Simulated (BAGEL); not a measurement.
**SiH2SCl (SMILES S[SiH]Cl) at UHF/6-31G(d) (density fitting with qzvpp-jkfit, spherical functions)**

What is the energy change on altering one bond length of SiH2SCl at UHF/6-31G* (density fitting with qzvpp-jkfit, spherical functions)? 

The calculation is run with BAGEL 1.2.2.

4 further runs of the same task are left out: 2 that didn't finish, 2 set aside as unsound or not needed. Runs told in other sessions of the task aren't counted.

## (1) The molecule

SiH2SCl has 5 atoms, charge 0, and is taken as a doublet. SMILES: `S[SiH]Cl`. Geometry: relaxed at PBE0-D4/def2-TZVP. This is one conformer, not always the lowest.

Bond lengths: S1–Si2 2.132 Å, Si2–Cl3 2.053 Å, S1–H4 1.346 Å, Si2–H5 1.494 Å. Angles: S1–Si2–Cl3 106.0°, S1–Si2–H5 111.3°, Cl3–Si2–H5 107.7°, Si2–S1–H4 92.6°.

## (2) A single-point energy at UHF/6-31G(d) (density fitting with qzvpp-jkfit, spherical functions)

hf.json reads:

```json
{ "bagel" : [

{
  "title" : "molecule",
  "basis" : "6-31gs.json",
  "df_basis" : "qzvpp-jkfit",
  "angstrom" : true,
  "geometry" : [
    { "atom" : "S", "xyz" : [   -1.489500,    0.144700,   -0.110400 ] },
    { "atom" : "Si", "xyz" : [    0.633500,    0.085900,   -0.296400 ] },
    { "atom" : "Cl", "xyz" : [    1.324100,    1.826800,    0.545500 ] },
    { "atom" : "H", "xyz" : [   -1.633000,   -1.077000,   -0.655900 ] },
    { "atom" : "H", "xyz" : [    1.214800,   -1.053900,    0.475800 ] }
  ]
},
{ "title" : "uhf", "nopen" : 1 },
{ "title" : "print", "file" : "orbitals.molden", "orbitals" : true }

]}
```

The basis set 6-31G* is read from a file made from the Basis Set Exchange's data (not shown).

The run is started by

```sh
$ BAGEL_NUM_THREADS=1 BAGEL hf.json > hf.out
```

The program printed:

```text
* using 1 threads per process

  ===============================================================
  ===============================================================

  *** Geometry ***

  { "atom" : "S", "xyz" : [     -2.814747,      0.273443,     -0.208626 ] },
  { "atom" : "Si", "xyz" : [      1.197142,      0.162327,     -0.560115 ] },
  { "atom" : "Cl", "xyz" : [      2.502186,      3.452152,      1.030846 ] },
  { "atom" : "H", "xyz" : [     -3.085923,     -2.035235,     -1.239471 ] },
  { "atom" : "H", "xyz" : [      2.295639,     -1.991582,      0.899132 ] },

  Number of auxiliary basis functions:      420

  Since a DF basis is specified, we compute 2- and 3-index integrals:
    o Being stored without compression. Storage requirement is 0.011 GB

  Number of basis functions:       58
  Number of electrons      :       49

    * METHOD: MOLECULE                             0.14

  *** Open-shell HF ***

  === Nuclear Repulsion ===
   182.3036213202

      * DIIS with orbital gradients will be used.

  === UHF iteration (6-31gs.json) ===
      0      -1147.02818999          0.02147999           0.07
      1      -1147.09098216          0.00868772           0.07
      2      -1147.10138362          0.00360512           0.06
      3      -1147.10334218          0.00103103           0.06
      4      -1147.10384828          0.00024059           0.06
      5      -1147.10389466          0.00010281           0.06
      6      -1147.10391051          0.00002883           0.07
      7      -1147.10391300          0.00001170           0.07
      8      -1147.10391375          0.00000342           0.07
      9      -1147.10391382          0.00000163           0.07
     10      -1147.10391383          0.00000066           0.06
     11      -1147.10391383          0.00000024           0.06
     12      -1147.10391383          0.00000011           0.06
     13      -1147.10391383          0.00000004           0.06
     14      -1147.10391383          0.00000002           0.07
     15      -1147.10391383          0.00000001           0.07
     16      -1147.10391383          0.00000001           0.07
    * SCF iteration converged.

    * S^2 (UHF) is 0.7550

    * Permanent dipole moment:
           (   -0.108928,     0.939777,     0.496375) a.u.

    * METHOD: UHF                                  1.21

    * METHOD: PRINT                                0.01

  ===============================================================
```

Wall time 1.5 s (1 thread of Arm Neoverse V2, shared host).

## (3) The distorted shape

input.json reads:

```json
{ "bagel" : [

{
  "title" : "molecule",
  "basis" : "6-31gs.json",
  "df_basis" : "qzvpp-jkfit",
  "angstrom" : true,
  "geometry" : [
    { "atom" : "S", "xyz" : [   -1.576693,    0.315667,   -0.226228 ] },
    { "atom" : "Si", "xyz" : [    0.546307,    0.256867,   -0.412228 ] },
    { "atom" : "Cl", "xyz" : [    1.236907,    1.997767,    0.429672 ] },
    { "atom" : "H", "xyz" : [   -1.720193,   -0.906033,   -0.771728 ] },
    { "atom" : "H", "xyz" : [    1.214800,   -1.053900,    0.475800 ] }
  ]
},
{
  "title" : "uhf",
  "nopen" : 1
},
{
  "title" : "print",
  "file" : "orbitals.molden",
  "orbitals" : true
}

]}
```

The basis set 6-31G* is read from a file made from the Basis Set Exchange's data (not shown).

The run is started by

```sh
$ BAGEL_NUM_THREADS=1 BAGEL input.json > input.out
```

The program printed:

```text
* using 1 threads per process

  ===============================================================
  ===============================================================

  *** Geometry ***

  { "atom" : "S", "xyz" : [     -2.979518,      0.596524,     -0.427509 ] },
  { "atom" : "Si", "xyz" : [      1.032371,      0.485408,     -0.778998 ] },
  { "atom" : "Cl", "xyz" : [      2.337415,      3.775232,      0.811962 ] },
  { "atom" : "H", "xyz" : [     -3.250694,     -1.712154,     -1.458355 ] },
  { "atom" : "H", "xyz" : [      2.295639,     -1.991582,      0.899132 ] },

  Number of auxiliary basis functions:      420

  Since a DF basis is specified, we compute 2- and 3-index integrals:
    o Being stored without compression. Storage requirement is 0.011 GB

  Number of basis functions:       58
  Number of electrons      :       49

    * METHOD: MOLECULE                             0.13

  *** Open-shell HF ***

  === Nuclear Repulsion ===
   181.3263042091

      * DIIS with orbital gradients will be used.

  === UHF iteration (6-31gs.json) ===
      0      -1147.01197913          0.02128768           0.07
      1      -1147.07479027          0.00895740           0.07
      2      -1147.08594031          0.00381125           0.07
      3      -1147.08815783          0.00105337           0.06
      4      -1147.08875752          0.00025031           0.07
      5      -1147.08880518          0.00010679           0.07
      6      -1147.08882028          0.00003037           0.07
      7      -1147.08882311          0.00001336           0.07
      8      -1147.08882432          0.00000519           0.07
      9      -1147.08882455          0.00000336           0.07
     10      -1147.08882466          0.00000216           0.06
     11      -1147.08882469          0.00000127           0.07
     12      -1147.08882469          0.00000068           0.07
     13      -1147.08882470          0.00000025           0.07
     14      -1147.08882470          0.00000014           0.07
     15      -1147.08882470          0.00000008           0.07
     16      -1147.08882470          0.00000004           0.07
     17      -1147.08882470          0.00000002           0.06
     18      -1147.08882470          0.00000001           0.07
     19      -1147.08882470          0.00000001           0.07
    * SCF iteration converged.

    * S^2 (UHF) is 0.7598

    * Permanent dipole moment:
           (   -0.013601,     0.790890,     0.560774) a.u.

    * METHOD: UHF                                  1.48

    * METHOD: PRINT                                0.01

  ===============================================================
```

It took 1.8 s on 1 thread of Arm Neoverse V2, shared host.

## (4) Outcome

Level: UHF/6-31G* (density fitting with qzvpp-jkfit, spherical functions).

```
                                                          quantity           value
                                         first shape: total energy  -1147.10391 Eh
                                        first shape: dipole moment          2.72 D
                                                 first shape: ⟨S²⟩           0.755
                                     distorted shape: total energy  -1147.08882 Eh
                                    distorted shape: dipole moment          2.46 D
                                             distorted shape: ⟨S²⟩           0.760
energy change with the Si2–H5 bond stretched from 1.494 to 1.719 Å        0.411 eV
```

With the Si2–H5 bond stretched from 1.494 to 1.719 Å the energy rises by 0.41 eV (9.5 kcal/mol). The first shape isn't relaxed at this level, so the change isn't measured from a minimum.
